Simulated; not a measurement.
C4H7FO can be A, `CC(C)(F)C=O`, or B, `FC1CCOC1`.

Program: an electronic-structure code. Geometries: PBE0-D4/def2-TZVP. ΔE: electronic, gas phase. CBS: MP2 limit from def2 TZ/QZ plus the TZ coupled-cluster correction, frozen cores. Functionals use def2-TZVPP. B3LYP here is the variant with VWN-RPA as its local correlation; programs differ in this. Each species was taken in one conformer, which may not be the lowest.

Which is lower in electronic energy at CCSD(T)/CBS, and by how much? (Best estimate.)

The program gave: A, by 6.4 kcal/mol.

Give E(B) − E(A) in kcal/mol with LDA (SPW92), CCSD(T)/def2-TZVPP, ωB97M-V, B3LYP-D4, HF/def2-TZVPP, B3LYP, r2SCAN-D4. (An estimate is asked.)

The calculation gave: LDA (SPW92) -0.7, CCSD(T)/def2-TZVPP 6.7, ωB97M-V 5.9, B3LYP-D4 8.1, HF/def2-TZVPP 8.3, B3LYP 8.3, r2SCAN-D4 6.6. The order is the other way round with LDA (SPW92).

Does the order hold for the free energy at 298.15 K (harmonic terms from PBE0-D4)? (An estimate is asked.)

The calculation gave: Yes: G(B) − G(A) = +10.8 kcal/mol, for one conformer each. Modes under 60 cm⁻¹, often nearly free rotors, make the harmonic entropy too high.

Largest T1 diagnostic: 0.013.

In def2-TZVPP, CCSD(T) changes the Hartree–Fock value by −1.6 kcal/mol (the triples alone add +0.5 kcal/mol) and MP2 changes it by −1.8 kcal/mol. From PBE to PBE0 (25 % exact exchange), in def2-TZVPP and without D4, E(B) − E(A) moves by −2.7 kcal/mol.

Wall-clock times of runs on species here (13 atoms): PBE0-D4/def2-TZVPP single point (2 runs), 3.3 to 5 s each; B3LYP-D4/def2-TZVPP single point (2 runs), 5.5 to 8 s each; PBE0-D4/def2-TZVP relaxation (2 runs), 47 to 91 s each; CCSD(T)/def2-TZVPP single point (2 runs), 4.9 to 7.5 min each. They ran on 4 threads of AMD EPYC 7R43 or virtual AMD Turin. The hosts were shared, and the program was a development build.
